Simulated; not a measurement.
Born–Oppenheimer molecular dynamics of H₄N (5 atoms, charge 1, multiplicity 1). It goes on from the last frame of an earlier run, with new velocities.

All numbers below come from RKS B3LYP-D4/6-31G.

- ensemble: NVT, Langevin thermostat
- time step: 1 fs
- steps asked: 266
- set temperature: 500 K
- friction: 0.001 /fs
- seed: 199744

First frame:

```xyz
5
Properties=species:S:1:pos:R:3
N 0.791 -0.803 0.522
H 1.295 -1.161 1.315
H -0.244 -0.813 0.936
H 0.954 -1.401 -0.352
H 1.038 0.213 0.267
```

(1) What does the run give?

(2) What happens to the structure?

(3) How do temperature and energy run in time?

## Answers

(1) The run went to its last step.

```json
{
 "steps done": "266",
 "time covered": "266 fs",
 "mean temperature over the second half": "374 K",
 "spread of the potential energy over the second half": "11.7 meV per atom",
 "mean potential energy of the second half above the start": "-25.1 meV per atom"
}
```

The mean temperature of the second half is 25 % below the set value. A run of 0.27 ps of so small a system gives no equilibrium averages. Limits of this set-up: no polarisation functions.

(2) The same pairs are bonded in the first frame and the last. Pairs count as bonded within 1.25 times the sum of covalent radii (0.12 Å more for H–H). This is one draw of velocities; another would differ in detail.

(3) 
| time (fs) | T (K) | potential energy less start (eV) |
| --- | --- | --- |
| 0 | 400 | 0.000 |
| 8 | 444 | -0.063 |
| 16 | 486 | -0.061 |
| 24 | 560 | -0.116 |
| 32 | 508 | -0.081 |
| 40 | 507 | -0.073 |
| 48 | 529 | -0.127 |
| 56 | 432 | -0.056 |
| 64 | 555 | -0.143 |
| 72 | 442 | -0.062 |
| 80 | 348 | -0.012 |
| 88 | 516 | -0.132 |
| 96 | 549 | -0.149 |
| 104 | 393 | -0.077 |
| 112 | 539 | -0.187 |
| 120 | 343 | -0.052 |
| 128 | 280 | -0.012 |
| 136 | 464 | -0.190 |
| 144 | 438 | -0.173 |
| 152 | 374 | -0.154 |
| 160 | 450 | -0.204 |
| 168 | 309 | -0.090 |
| 176 | 262 | -0.037 |
| 184 | 393 | -0.127 |
| 192 | 515 | -0.211 |
| 200 | 403 | -0.113 |
| 208 | 333 | -0.091 |
| 216 | 404 | -0.131 |
| 224 | 316 | -0.100 |
| 232 | 297 | -0.082 |
| 240 | 510 | -0.230 |
| 248 | 273 | -0.057 |
| 256 | 357 | -0.101 |
| 264 | 515 | -0.215 |

Time of the run: 62 s on 1 thread of Arm Neoverse V2, with other jobs on the host, peak memory 0.069 GiB.
